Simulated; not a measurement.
Input file:

```yaml
crystal:
  periodic: [false, false, false]
  atoms:
    - {symbol: Si, position_ang: [0.000000, -0.164863, 2.327986]}
    - {symbol: Mg, position_ang: [0.000000, 0.108216, -2.623094]}
    - {symbol: H, position_ang: [0.000000, 1.992916, 4.370726]}
    - {symbol: H, position_ang: [0.000000, -0.008619, -5.986249]}
basis:
  gaussian: {orbitals: 6-31G}
magnetization: {spin_polarized: true, initial_magnetization: 2}
correlation: {method: ccsdt_q, electrons: outside_noble_gas}
```

```sh
$ dft run in.yaml --threads 1 --pin off --events-out ev --progress --plain --max-ram 2393MiB
```

Log:

```
587 factors; integrals over basis functions are off by at most 1.2e-7 eV
mean field evaluation 1: about -13313.9284 eV, gradient 9.1e0 eV
mean field evaluation 2: about -13313.9294 eV, gradient 9.1e0 eV
mean field evaluation 4: about -13316.0209 eV, gradient 1.8e0 eV
mean field evaluation 8: about -13316.1301 eV, gradient 1.3e-1 eV
mean field evaluation 16: about -13317.3947 eV, gradient 1.8e-4 eV
mean field evaluation 32: about -13317.7455 eV, gradient 1.6e0 eV
mean field evaluation 64: about -13316.1329 eV, gradient 3.0e-4 eV
mean field evaluation 96: about -13317.7770 eV, gradient 2.9e-2 eV
mean field evaluation 128: about -13317.3947 eV, gradient 6.2e-6 eV
mean field evaluation 160: about -13317.8489 eV, gradient 3.8e-1 eV
...
mean field -13317.88818983 eV, -489.4233637873 hartree, gradient 4.2e-6 eV, S^2 2.986010; 38 other end points of the search recorded, 0 dependent functions left out
determinant -13317.88818983 eV, -489.4233637873 hartree, with singles and doubles -13319.49110919 eV, -489.4822699875 hartree
determinant -13317.86502584 eV, -489.4225125265 hartree, with singles and doubles -13319.47885926 eV, -489.4818198107 hartree
determinant -13317.82701778 eV, -489.4211157559 hartree, with singles and doubles -13319.35157711 eV, -489.4771422780 hartree
determinant -13317.77695366 eV, -489.4192759334 hartree, with singles and doubles -13319.30816354 eV, -489.4755468589 hartree
determinant -13317.57579489 eV, -489.4118834851 hartree, with singles and doubles -13319.09622284 eV, -489.4677581817 hartree
determinant -13317.57176848 eV, -489.4117355173 hartree, with singles and doubles -13319.08784249 eV, -489.4674502095 hartree
determinant -13317.39468289 eV, -489.4052277417 hartree, with singles and doubles -13319.20934401 eV, -489.4719153081 hartree
determinant -13317.00250236 eV, -489.3908153731 hartree, with singles and doubles -13318.69385861 eV, -489.4529715690 hartree
determinant -13317.00048962 eV, -489.3907414066 hartree, with singles and doubles -13318.69790573 eV, -489.4531202978 hartree
determinant -13316.20409213 eV, -489.3614743383 hartree, with singles and doubles -13318.15602849 eV, -489.4332066765 hartree
determinant -13316.09501686 eV, -489.3574658962 hartree, with singles and doubles -13318.09064131 eV, -489.4308037421 hartree
determinant -13315.51116788 eV, -489.3360098420 hartree, with singles and doubles -13316.60289994 eV, -489.3761302552 hartree
determinant -13315.50631427 eV, -489.3358314751 hartree, with singles and doubles -13316.59254050 eV, -489.3757495528 hartree
determinant -13315.12111379 eV, -489.3216756184 hartree, with singles and doubles -13316.99453548 eV, -489.3905225956 hartree
determinant -13314.97514461 eV, -489.3163113502 hartree, with singles and doubles -13316.85339795 eV, -489.3853358873 hartree
determinant -13314.78583353 eV, -489.3093542961 hartree, with singles and doubles -13316.80838713 eV, -489.3836817699 hartree
determinant -13314.75659809 eV, -489.3082799138 hartree, with singles and doubles -13316.80632552 eV, -489.3836060074 hartree
determinant -13314.72051427 eV, -489.3069538578 hartree, with singles and doubles -13316.62237908 eV, -489.3768461004 hartree
determinant -13314.70719733 eV, -489.3064644691 hartree, with singles and doubles -13316.82676967 eV, -489.3843573160 hartree
determinant -13314.66679759 eV, -489.3049798060 hartree, with singles and doubles -13316.79757755 eV, -489.3832845255 hartree
determinant -13314.65075720 eV, -489.3043903326 hartree, with singles and doubles -13316.60764976 eV, -489.3763048077 hartree
determinant -13314.57123905 eV, -489.3014680946 hartree, with singles and doubles -13316.58790810 eV, -489.3755793151 hartree
determinant -13317.88818983 eV, -489.4233637873 hartree, with singles and doubles -13319.61929417 eV, -489.4869806987 hartree
determinant -13317.86502584 eV, -489.4225125265 hartree, with singles and doubles -13319.60825887 eV, -489.4865751586 hartree
determinant -13317.82701778 eV, -489.4211157559 hartree, with singles and doubles -13319.35251970 eV, -489.4771769177 hartree
determinant -13317.77695366 eV, -489.4192759334 hartree, with singles and doubles -13319.31083556 eV, -489.4756450538 hartree
determinant -13317.57579489 eV, -489.4118834851 hartree, with singles and doubles -13319.09592529 eV, -489.4677472470 hartree
determinant -13317.57176848 eV, -489.4117355173 hartree, with singles and doubles -13319.09032875 eV, -489.4675415778 hartree
determinant -13317.39468289 eV, -489.4052277417 hartree, with singles and doubles -13319.57714595 eV, -489.4854317800 hartree
determinant -13316.13286971 eV, -489.3588569630 hartree, with singles and doubles -13319.55820971 eV, -489.4847358860 hartree
10 core orbitals not correlated: weight in the atoms' cores, before any rotation towards them, 1.000 or more for the frozen orbitals, at most 0.000 for the correlated occupied ones
reference -13317.88818983 eV, -489.4233637873 hartree; 5, 3 occupied and 15, 17 virtual orbitals, 587 factors
second order -0.88764746 eV of doubles, -0.00000000 eV of singles
...
cycle  67  -1.77684930 eV  change   -6.6e-7 eV  update   4.1e-6
cycle  68  -1.77684965 eV  change   -3.5e-7 eV  update   2.3e-6
cycle  69  -1.77684994 eV  change   -3.0e-7 eV  update   1.1e-6
cycle  70  -1.77684980 eV  change    1.4e-7 eV  update   6.1e-7
cycle  71  -1.77684989 eV  change   -8.3e-8 eV  update   6.1e-7
cycle  72  -1.77684999 eV  change   -1.1e-7 eV  update   4.5e-7
cycle  73  -1.77685002 eV  change   -3.1e-8 eV  update   3.6e-7
cycle  74  -1.77685022 eV  change   -2.0e-7 eV  update   2.8e-7
cycle  75  -1.77685041 eV  change   -1.9e-7 eV  update   2.3e-7
cycle  76  -1.77685048 eV  change   -7.0e-8 eV  update   1.9e-7
perturbative correction -0.00119682 eV, -0.0000439825 hartree
Total energy: -13319.66623713 eV, -489.4887058206 hartree
```

The determinant's ⟨S²⟩ is 2.99 against 2.00 for a pure state. The T1 diagnostic is 0.086.

For the same geometry and basis full CI lies 0.5 meV lower. By full CI's occupations no single determinant describes the state well.

Ran on 1 thread of Arm Neoverse V2, shared host: 13 s wall, 0.11 GiB peak host memory.
